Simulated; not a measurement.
CH₆Si, charge -1, doublet, at the geometry of the source list (a state made from the parent by changing its charge; the spin is typed, not shown lowest) (a gas-phase anion, which may not be bound at this level); the program with PBE0/cc-pVDZ.

Input for the program:
Input:
```yaml
crystal:
  periodic: [false, false, false]
  atoms:
    - {symbol: Si, position_ang: [-0.90600000, 0.10350000, -0.02030000]}
    - {symbol: C, position_ang: [0.97630000, -0.11150000, 0.02190000]}
    - {symbol: H, position_ang: [-1.47950000, -0.79850000, -1.02150000]}
    - {symbol: H, position_ang: [-1.23290000, 1.48800000, -0.36840000]}
    - {symbol: H, position_ang: [-1.46450000, -0.21230000, 1.29620000]}
    - {symbol: H, position_ang: [1.25200000, -1.13100000, 0.27800000]}
    - {symbol: H, position_ang: [1.43280000, 0.54590000, 0.75700000]}
    - {symbol: H, position_ang: [1.42180000, 0.11590000, -0.94280000]}
basis:
  gaussian:
    orbitals: cc-pVDZ
    fitting: {mean_field: cc-pVTZ-JKFIT}
hamiltonian:
  xc: pbe0
total_charge: -1
magnetization: {spin_polarized: true, initial_magnetization: 1}
```

Predict the main parts of the log of this run.


```
Functional definition: PBE0
380 factors; integrals over basis functions are off by at most 4.3e-2 eV
mean field evaluation 1: about -9003.4468 eV, gradient 1.4e1 eV
mean field evaluation 2: about -9003.4886 eV, gradient 1.4e1 eV
mean field evaluation 4: about -9004.5303 eV, gradient 3.2e-1 eV
mean field evaluation 8: about -9004.5299 eV, gradient 6.8e-3 eV
mean field evaluation 16: about -9003.9967 eV, gradient 2.5e0 eV
mean field -9004.52990459 eV, -330.9103705043 hartree, gradient 5.0e-5 eV, S^2 0.752172; 2 other end points of the search recorded, 0 dependent functions left out
reference -9004.52993454 eV, -330.9103716046 hartree; 14, 13 occupied and 48, 49 virtual orbitals, 380 factors
Total energy: -9004.52993454 eV, -330.9103716046 hartree
```
